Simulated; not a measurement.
in.yaml

```yaml
crystal:
  periodic: [false, false, false]
  atoms:
    - {symbol: W, position_ang: [0.300000, 0.050000, 1.712600]}
    - {symbol: H, position_ang: [0.000000, 0.000000, 1.712600]}
basis:
  gaussian: {orbitals: def2-TZVP, fitting: {mean_field: def2-universal-jkfit}}
magnetization: {spin_polarized: false, initial_magnetization: 7}
correlation: {method: ccsd, electrons: all, diis_vectors: 2}
scf: {lower_state_search: off}
output: {forces: true}
```

```sh
$ dft run in.yaml --threads 1 --pin off --events-out ev --progress --plain --max-ram 2393MiB
```

One thing in this input was set wrong on purpose, beside settings that are merely unusual. What is the gravest fault, and what does the program do?

Atoms on top of each other. How the run ends: converged.
```
these checks for a lower state are left out or cut short: starts, cluster_reference, orbital_swaps, neighbouring_geometries, increment
245 factors; integrals over basis functions are off by at most 6.1e-3 eV
mean field evaluation 1: about -1438.3868 eV, gradient 1.2e1 eV
mean field evaluation 2: about -1438.8530 eV, gradient 3.5e0 eV
mean field evaluation 4: about -1438.9042 eV, gradient 1.5e-1 eV
mean field evaluation 8: about -1438.9043 eV, gradient 2.5e-6 eV
mean field -1438.90432763 eV, -52.8787587159 hartree, gradient 2.5e-6 eV, S^2 15.750000; 0 other end points of the search recorded, 0 dependent functions left out
reference -1438.90432763 eV, -52.8787587159 hartree; 11, 4 occupied and 35, 42 virtual orbitals, 245 factors
second order -6.06502589 eV of doubles, -0.08321424 eV of singles
cycle   1  -6.04249925 eV  change    1.1e-1 eV  update   4.5e-2
cycle   2  -6.14340316 eV  change   -1.0e-1 eV  update   1.2e-2
cycle   3  -6.14765310 eV  change   -4.2e-3 eV  update   4.4e-3
cycle   4  -6.14666905 eV  change    9.8e-4 eV  update   7.0e-4
cycle   5  -6.14589583 eV  change    7.7e-4 eV  update   2.2e-4
cycle   6  -6.14593273 eV  change   -3.7e-5 eV  update   7.0e-5
cycle   7  -6.14588705 eV  change    4.6e-5 eV  update   3.1e-5
cycle   8  -6.14589959 eV  change   -1.3e-5 eV  update   1.1e-5
cycle   9  -6.14589816 eV  change    1.4e-6 eV  update   3.3e-6
cycle  10  -6.14589985 eV  change   -1.7e-6 eV  update   1.2e-6
cycle  11  -6.14589939 eV  change    4.6e-7 eV  update   3.2e-7
cycle  12  -6.14589949 eV  change   -9.2e-8 eV  update   1.5e-7
the calculation of the forces begins
Total energy: -1445.05022711 eV, -53.1046163563 hartree
Atom 0 at     0.300000     0.050000     1.712600 Å, force  2181.936631   363.656105    -0.000000 eV/Å
Atom 1 at     0.000000     0.000000     1.712600 Å, force -2181.936631  -363.656105     0.000000 eV/Å
Dipole moment:    -0.149112    -0.024852     0.000000 e Å
Checks for a lower state left out: starts, cluster_reference, orbital_swaps, neighbouring_geometries, increment
```

The CCSD/def2-TZVP run behind this (2 atoms in its input) needed 2.5 s of wall time on one thread of Arm Neoverse V2. The host was shared, and the program was a development build.
